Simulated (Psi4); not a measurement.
# PH (SMILES [PH]): UM06-2X/def2-TZVP (ints tolerance 1e-12, sweep point 6)

What is the vertical ionisation energy of PH at UM06-2X/def2-TZVP (ints tolerance 1e-12, sweep point 6)? 

The calculation is run with Psi4 1.11.

4 further runs of the same task are left out: 4 set aside as unsound or not needed.

## Step 1: The system as given

The species is PH (2 atoms), meant as a triplet with charge 0. SMILES: `[PH]`. The shape is that of a PBE0-D4/def2-TZVP optimisation.

Bond lengths: P1–H2 1.428 Å.

## Step 2: A single-point energy at UM06-2X/def2-TZVP (ints tolerance 1e-12, sweep point 6)

The input, job.inp:

```
memory 1600 mb

molecule {
  0 3
  P      0.000000     0.000000    -0.014610
  H      0.000000     0.000000     1.413680
  symmetry c1
}

set basis def2-TZVP
set reference uks
set puream true
set scf_type direct
set dft_radial_points 99
set dft_spherical_points 590
set ints_tolerance 1e-12
set maxiter 100

result = energy('m06-2x')
```

Started as:

```
$ psi4 -n 1 job.inp job.out
```

job.out:

```text
[...]
  Running in c1 symmetry.
[...]
  Nuclear repulsion =    5.557455530774563
[...]
  Multiplicity = 3
[...]
  Nalpha       = 9
  Nbeta        = 7
[...]
    Number of basis functions: 43
[...]
   @DF-UKS iter   1:  -341.84601957341471   -4.28966e-01   6.23382e-03 DIIS/ADIIS
[...]
   @UKS iter  10:  -341.86000135106485   -1.45484e-08   5.24327e-07 DIIS
[...]
   @S^2 Observed:                2.006927100E+00
[...]
    Orbital Energies [Eh]
    ---------------------
    Alpha Occupied:
       1A    -78.060505     2A     -6.870097     3A     -4.992325
       4A     -4.992325     5A     -4.982147     6A     -0.695324
       7A     -0.403018     8A     -0.301855     9A     -0.301855
    Alpha Virtual:
      10A      0.069402    11A      0.204148    12A      0.281576
      13A      0.281576    14A      0.289874    15A      0.292852
      16A      0.292852    17A      0.297933    18A      0.297933
      19A      0.462119    20A      0.594440    21A      1.213424
      22A      1.213428    23A      1.214956    24A      1.219811
      25A      1.219811    26A      1.224073    27A      1.224073
[...]
  @UKS Final Energy:  -341.86000135106485
   => Energetics <=
    Nuclear Repulsion Energy =              5.5574555307745630
    One-Electron Energy =                -483.3798082748562592
    Two-Electron Energy =                 147.1028725559491477
    DFT Exchange-Correlation Energy =     -11.1405211629323180
    Empirical Dispersion Energy =           0.0000000000000000
    VV10 Nonlocal Energy =                  0.0000000000000000
    Total Energy =                       -341.8600013510648523
[...]
 Multipole Moments:
 ------------------------------------------------------------------------------------
     Multipole            Electronic (a.u.)      Nuclear  (a.u.)        Total (a.u.)
 ------------------------------------------------------------------------------------
 L = 1.  Multiply by 2.5417464519 to convert [e a0] to [Debye]
 Dipole X            :         -0.0000000            0.0000000           -0.0000000
 Dipole Y            :         -0.0000000            0.0000000           -0.0000000
 Dipole Z            :         -1.1467525            1.3381952            0.1914427
 Magnitude           :                                                    0.1914427
[...]
```

It took 9.6 s on 1 thread of AMD EPYC 7R43 (Zen 3), shared host; peak memory 0.53 GiB.

## Step 3: The doublet cation, same level

The input, calc.in:

```
memory 1600 mb

molecule m {
  1 2
  P      0.000000     0.000000    -0.014610
  H      0.000000     0.000000     1.413680
  symmetry c1
}

set {
  reference            uks
  puream               true
  scf_type             direct
  dft_radial_points    99
  dft_spherical_points 590
  ints_tolerance       1e-12
  maxiter              100
}

result, w = energy("m06-2x/def2-TZVP", return_wfn=True)
print_variables()
```

Started as:

```
$ psi4 -i calc.in -o calc.out -n 1
```

calc.out:

```text
[...]
  Running in c1 symmetry.
[...]
  Nuclear repulsion =    5.557455530774563
[...]
  Multiplicity = 2
[...]
  Nalpha       = 8
  Nbeta        = 7
[...]
    Number of basis functions: 43
[...]
   @DF-UKS iter   1:  -341.47148215178447   -5.44282e-02   5.23230e-03 DIIS/ADIIS
[...]
   @UKS iter   9:  -341.48900475775366   -8.14339e-09   2.78673e-07 DIIS
[...]
   @S^2 Observed:                7.537265061E-01
[...]
    Orbital Energies [Eh]
    ---------------------
    Alpha Occupied:
       1A    -78.454859     2A     -7.259629     3A     -5.380428
       4A     -5.375954     5A     -5.367782     6A     -1.013471
       7A     -0.713429     8A     -0.616674
    Alpha Virtual:
       9A     -0.436530    10A     -0.194961    11A     -0.039063
      12A      0.001055    13A      0.001329    14A      0.005668
      15A      0.012463    16A      0.031338    17A      0.040506
      18A      0.046919    19A      0.208068    20A      0.317734
      21A      0.896962    22A      0.901697    23A      0.905416
      24A      0.906108    25A      0.916663    26A      0.919674
[...]
  @UKS Final Energy:  -341.48900475775366
   => Energetics <=
    Nuclear Repulsion Energy =              5.5574555307745630
    One-Electron Energy =                -477.5331438080268072
    Two-Electron Energy =                 141.4828820446274733
    DFT Exchange-Correlation Energy =     -10.9961985251288805
    Empirical Dispersion Energy =           0.0000000000000000
    VV10 Nonlocal Energy =                  0.0000000000000000
    Total Energy =                       -341.4890047577536052
[...]
 Multipole Moments:
 ------------------------------------------------------------------------------------
     Multipole            Electronic (a.u.)      Nuclear  (a.u.)        Total (a.u.)
 ------------------------------------------------------------------------------------
 L = 1.  Multiply by 2.5417464519 to convert [e a0] to [Debye]
 Dipole X            :         -0.0000000            0.0000000           -0.0000000
 Dipole Y            :          0.0000000            0.0000000            0.0000000
 Dipole Z            :         -0.9901258            1.3381952            0.3480694
 Magnitude           :                                                    0.3480694
[...]
```

Run time: 9 s. Hardware: 1 thread of AMD EPYC 7R43 (Zen 3), shared host; peak memory 0.54 GiB.

## Step 4: Summary of results

Level: UM06-2X/def2-TZVP (ints tolerance 1e-12, sweep point 6).

| quantity | value |
| --- | --- |
| triplet PH: total energy | -341.86000 Eh |
| triplet PH: dipole moment | 0.49 D |
| triplet PH: HOMO energy (highest over α and β) | -8.21 eV |
| triplet PH: LUMO energy (lowest over α and β) | -2.43 eV |
| triplet PH: ⟨S²⟩ | 2.007 |
| doublet cation: total energy | -341.48900 Eh |
| doublet cation: HOMO energy (highest over α and β) | -16.78 eV |
| doublet cation: LUMO energy (lowest over α and β) | -11.88 eV |
| doublet cation: ⟨S²⟩ | 0.754 |
| vertical ionisation energy (to the doublet cation) | 10.095 eV |

In words: The vertical ionisation energy comes to 10.10 eV (974 kJ/mol).
